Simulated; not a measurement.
## Surface energy of the (100) face (lowest termination tried) of rock-salt TiC at several levels of theory

No measured value is used here.

| level (code) | value (J/m²) |
|---|---|
| PBE | 1.63 |
| PBEsol | 1.90 |
| r²SCAN | (withheld) |

**Question.** Complete the blanks.

**Answer.** 
- r²SCAN, value (J/m²): 1.79

Computed faces are unreconstructed. Each level is taken at its own relaxed cell. The program's density-functional and Hartree–Fock values are scalar-relativistic unless marked +SOC, with PAW data made under PBE.
